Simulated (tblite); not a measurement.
C₅H₇N.
SMILES: `Cn1cccc1`

Calculated harmonic vibrations of the isolated species, GFN2-xTB (tblite), most abundant isotopes, no scaling. The method is semi-empirical: single wavenumbers can be off by several per cent or more.

Harmonic wavenumbers (cm⁻¹): 32.0, 206.5, 343.6, 563.4, 584.3, 674.5, 755.9, 771.2, 815.4, 837.4, 841.4, 974.0, 1059.3, 1087.1, 1096.0, 1099.8, 1112.5, 1213.8, 1335.0, 1413.2, 1421.6, 1424.3, 1469.6, 1486.1, 1494.7, 1551.7, 2944.4, 3012.1, 3013.8, 3150.2, 3152.5, 3163.4, 3174.1.

A = 8909, B = 3613, C = 2613 MHz; mass 81.058 u (most abundant isotopes); point group Cs, symmetry number 1.

Question: Zero-point energy?

Answer: Half the sum of the wavenumbers: 23637 cm⁻¹ = 282.77 kJ/mol.

Question: What is S at 500 K and 1 bar for an ideal gas of classical rigid rotors and harmonic oscillators?

Answer: Translation 174.42, rotation 114.18, vibration 95.10: S = 383.7 J/(mol K).

Question: And Cp and H(500 K) − H(0)?

Answer: Cp = 150.15 J/(mol K), of which vibrations give 116.90 (their classical limit is 33 R = 274.4); H(500 K) − H(0) = 42.37 kJ/mol without the zero-point energy, 25.74 from vibrations.

Question: Blend soft modes into free rotors: weight 1/[1 + (100 cm⁻¹/ν̃)⁴] for the oscillator and the rest for a rotor with moment μB/(μ + B), μ = h/(8π²ν), B = 10⁻⁴⁴ kg m². What vibrational entropy results?

Answer: 85.80 J/(mol K) in place of 95.10, which changes −T·S at 500 K by +4.65 kJ/mol.

Question: How do the functions run with temperature in this model?

Answer: 
| T (K) | S (J/(mol K)) | Cp (J/(mol K)) | H − H(0) (kJ/mol) | G − H(0) (kJ/mol) | ln q(vib) |
| --- | --- | --- | --- | --- | --- |
| 100 | 252.1 | 47.5 | 4.15 | -21.06 | 1.06 |
| 200 | 290.0 | 65.9 | 9.72 | -48.28 | 1.99 |
| 300 | 321.9 | 94.3 | 17.68 | -78.88 | 2.96 |
| 800 | 467.1 | 204.0 | 96.26 | -277.45 | 9.12 |
| 1000 | 515.3 | 226.9 | 139.47 | -375.79 | 11.71 |

q(vib) and H(0) count from the zero-point level.

Question: Which modes carry the vibrational entropy at 500 K?

Answer: 32.0 cm⁻¹: 28.15; 206.5 cm⁻¹: 12.76; 343.6 cm⁻¹: 8.74; 563.4 cm⁻¹: 5.15; 584.3 cm⁻¹: 4.91; 674.5 cm⁻¹: 3.99 J/(mol K); the other 27 give 31.39 together.

Hindered rotation and anharmonicity are outside this model.

Timing: the GFN2-xTB harmonic vibrations run behind this (13 atoms in its input) needed 0.25 s of wall time on one thread of AMD EPYC 7B13, with a peak memory of 0.18 GiB. The host was shared with other jobs, which can slow a run.
